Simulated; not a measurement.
Debugging a composite energy at a relaxed geometry of Al2H5N, SMILES [NH2][AlH][AlH2] (the DFT code, driven from Python).

`al2h5n.xyz`
```text
8

N    -1.24600    0.67180   -1.24160
Al    0.15580    0.73470   -0.01510
Al    1.09300   -1.40340    0.78330
H    -2.01910    0.25720   -0.77560
H    -1.57220    1.70400   -1.42440
H     0.74510    2.14470    0.50520
H     2.36450   -1.38920    1.84100
H     0.57100   -2.77680    0.27140
```

Notebook, run cell by cell (the value of a cell's last expression is shown):

In [1]:
```python
import itertools
import warnings

import dft
from ase.data import atomic_numbers, covalent_radii
import numpy as np
```

In [2]:
```python
warnings.simplefilter("ignore", dft.DeckWarning)
```

In [3]:
```python
mol = dft.Crystal.molecule_from_extxyz("al2h5n.xyz")
```

In [4]:
```python
job = mol.calculation()
job = job.basis(gaussian="def2-SVP")
job = job.functional("B3LYP", dispersion="d4")
job = job.basis(500)
symbols = [site.symbol for site in mol.cartesian_sites]
start = np.array([site.position_ang for site in mol.cartesian_sites], dtype=float)
r = job.relax(force_tolerance=0.01, max_steps=30).run(threads=1).report
end = np.array(r["positions_ang"])
# pairs closer than 1.2 times the sum of covalent radii, before or after
radius = [covalent_radii[atomic_numbers[s]] for s in symbols]
span = lambda where, i, j: np.linalg.norm(where[i] - where[j])
bonded = [(i, j) for i, j in itertools.combinations(range(len(symbols)), 2) if min(span(start, i, j), span(end, i, j)) < 1.2 * (radius[i] + radius[j])]
print("pair        before    after (A)")
for i, j in bonded:
    print(f"{symbols[i]}{i}-{symbols[j]}{j}".ljust(10), f"{span(start, i, j):8.4f} {span(end, i, j):8.4f}")
```
```text
Traceback (most recent call last):
  File "<cell 4>", line 7, in <module>
    r = job.relax(force_tolerance=0.01, max_steps=30).run(threads=1).report
        ~~~~~~~~~~~~~~~~~~~~~~~~~~~~~~~~~~~~~~~~~~~~~~~~~^^^^^^^^^^^
  ...
dft.RefusalError: invalid value for `basis.gaussian`: such a run doesn't read basis.ecutwfc; remove what it names
```

Find the fault and give the corrected session.

The fault: a plane-wave cutoff beside a Gaussian basis. The cap on steps that the faulty run carried goes too. The correction:

```diff
--- before
+++ after
@@
 job = job.functional("B3LYP", dispersion="d4")
-job = job.basis(500)
 symbols = [site.symbol for site in mol.cartesian_sites]
 start = np.array([site.position_ang for site in mol.cartesian_sites], dtype=float)
-r = job.relax(force_tolerance=0.01, max_steps=30).run(threads=1).report
+r = job.relax(force_tolerance=0.01).run(threads=1).report
 end = np.array(r["positions_ang"])
```

The cells in order, each with its output:

(earlier cells as before)

```python
job = mol.calculation()
job = job.basis(gaussian="def2-SVP")
job = job.functional("B3LYP", dispersion="d4")
symbols = [site.symbol for site in mol.cartesian_sites]
start = np.array([site.position_ang for site in mol.cartesian_sites], dtype=float)
r = job.relax(force_tolerance=0.01).run(threads=1).report
end = np.array(r["positions_ang"])
# pairs closer than 1.2 times the sum of covalent radii, before or after
radius = [covalent_radii[atomic_numbers[s]] for s in symbols]
span = lambda where, i, j: np.linalg.norm(where[i] - where[j])
bonded = [(i, j) for i, j in itertools.combinations(range(len(symbols)), 2) if min(span(start, i, j), span(end, i, j)) < 1.2 * (radius[i] + radius[j])]
print("pair        before    after (A)")
for i, j in bonded:
    print(f"{symbols[i]}{i}-{symbols[j]}{j}".ljust(10), f"{span(start, i, j):8.4f} {span(end, i, j):8.4f}")
```

    pair        before    after (A)
    N0-Al1       1.8637   1.7836
    N0-H3        0.9933   1.0165
    N0-H4        1.0978   1.0173
    Al1-Al2      2.4672   2.5887
    Al1-H5       1.6143   1.5923
    Al2-H6       1.6540   1.5961
    Al2-H7       1.5559   1.5984

```python
minimum = dft.Crystal.molecule()
for symbol, place in zip(symbols, end):
    minimum = minimum.atom(symbol, place.tolist())
at_minimum = minimum.calculation()
# MP2 extrapolated to the basis limit, plus the small-basis difference CCSD(T) - MP2
level = lambda method, basis: at_minimum.basis(gaussian=basis).correlation(method).run(threads=1).report
small, large, cluster = level("mp2", "cc-pVDZ"), level("mp2", "cc-pVTZ"), level("ccsd_t", "cc-pVDZ")
corr = lambda each: (each["free_energy_ev"] - each["reference_energy_ev"]) / 27.211386246
mp2_limit = (27 * corr(large) - 8 * corr(small)) / 19
pieces = {"HF / cc-pVTZ": large["reference_energy_ev"] / 27.211386246, "MP2 correlation, DZ-TZ limit": mp2_limit, "CCSD(T) - MP2 / cc-pVDZ": corr(cluster) - corr(small)}
for name, value in pieces.items():
    print(f"{name:32s} {value:14.6f} Ha")
print(f"{'sum':32s} {sum(pieces.values()):14.6f} Ha")
print("T1 diagnostic", round(cluster["correlation"]["coupled_cluster"]["t1_diagnostic"], 4))
```

    HF / cc-pVTZ                        -541.249637 Ha
    MP2 correlation, DZ-TZ limit          -0.408080 Ha
    CCSD(T) - MP2 / cc-pVDZ               -0.052806 Ha
    sum                                 -541.710523 Ha
    T1 diagnostic 0.0162

What to keep in mind:
- Total energies depend on the basis set; only differences at equal settings carry meaning.
- The sum leaves out core correlation, relativity, the Hartree-Fock basis error and zero-point energy; a DZ-TZ extrapolation is rough.
- b3lyp holds the VWN-RPA fit, as in Gaussian; the form of ORCA and Turbomole is b3lyp5.
- Inner cores stay frozen, so this is valence correlation.
- For Al to Cl the sets with a tight d function, cc-pV(X+d)Z, are usual.
- An extrapolation from small basis sets is rough.
- Hardware and time: 33 s on 1 thread of Arm Neoverse V1 (shared host), peak memory 0.35 GiB.
